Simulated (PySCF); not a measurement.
## Does the structure fit the spectrum?

A compound C4H7NO gives the data below (simulated from a calculation) and was assigned the structure `C=CC(=O)NC`.

¹³C{¹H} NMR (computed): δ 170.8 (C), 153.8 (C), 120.2 (CH2), 22.6 (CH3).

¹H NMR (400 MHz, computed): δ 5.54 (m, 1H), 5.53 (m, 1H), 5.24 (br, 1H), 4.50 (br, 1H), 2.12 (s, 3H).

- PBE0/pcSseg-1 with gauge-including orbitals
- GFN2-xTB structure
- code: PySCF 2.14.0 with density-fitted response routines
- gas phase, one averaged value for each set of equivalent atoms, single conformer, no relativistic terms

References, each an isolated molecule treated in the same way: ¹H (σref 31.72) and ¹³C (σref 186.93) vs TMS.

Question: Compare with the shifts computed for the proposed structure, pairing carbons in order of shift.

Answer: Numbering as in the mapped SMILES `[CH2:1]=[CH:2][C:3](=[O:4])[NH:5][CH3:6]`. Each H is labelled by its parent atom.

| atom | computed for proposal | given list | difference |
| --- | --- | --- | --- |
| C3 | 165.1 | 170.8 | -5.7 |
| C1 | 137.1 | 153.8 | -16.7 |
| C2 | 137.0 | 120.2 | +16.8 |
| C6 | 26.4 | 22.6 | +3.8 |

The rms difference is 12.3 ppm and the largest +16.8 ppm at C2 (α carbon of a C=C–C=O unit). The carbon types in order of shift don't match either: C, CH2, CH, CH3 for the proposal against C, C, CH2, CH3 in the data. The proposal doesn't fit.

Question: Which isomer fits?

Answer: `C=C(C)C(N)=O`.

- Carbon types of the structure: 2 × C, 1 × CH2, 1 × CH3, leaving 2 H on heteroatoms.
- δC 170.8: amide carbonyl carbon; lone-pair donation from the attached heteroatom keeps it upfield of a ketone carbonyl.
- δC 153.8: α carbon of a C=C–C=O unit; as expected for a trigonal carbon in a double bond.
- δC 120.2: β carbon of a C=C–C=O unit.
- δH 5.24, 4.50: hydrogen on an amide-type nitrogen; exchangeable, gas-phase position.

Other isomers checked: C=C(C)NC=O (rms 13.9 ppm).

This is the structure that produced the data.

OH and NH positions are those of a molecule without intermolecular hydrogen bonds; in solution they move with solvent, concentration and temperature, and exchange usually removes their couplings. The two substituents on the amide-type nitrogen aren't averaged: C–N rotation is slow on the NMR time scale. Shifts are as computed. Against solution values, carbons near 30 ppm lie about +3 ppm off and those near 130 ppm about +5 ppm (rms about the fit 2.1 ppm; single classes can miss by 10 ppm). Of 1328 compounds with measured shifts, 309 miss one by over three times the rms of a fit or turn the order of signals round; such compounds aren't used in these exercises. Signals without a measured value on file couldn't be tested in this way; 1H shifts scatter by 0.2 ppm about their fit, and single ones miss by 0.5 ppm. The C=O carbon of an acid or of an amide with N–H lies up to 10 ppm further downfield in solution, through hydrogen bonding that the calculation lacks. Multiplicities follow the n + 1 count of equivalent neighbours, as no J values were calculated; m marks all less simple cases, F and P coupling included.

Timing: 3 timed runs behind this (PBE0/pcSseg-1 NMR shielding; inputs of 13 atoms) took 9.7 to 12 s of wall time each, on one thread of Arm Neoverse V2 or Intel Xeon 6975P-C (where recorded). Some hosts were shared with other jobs, which can slow a run.
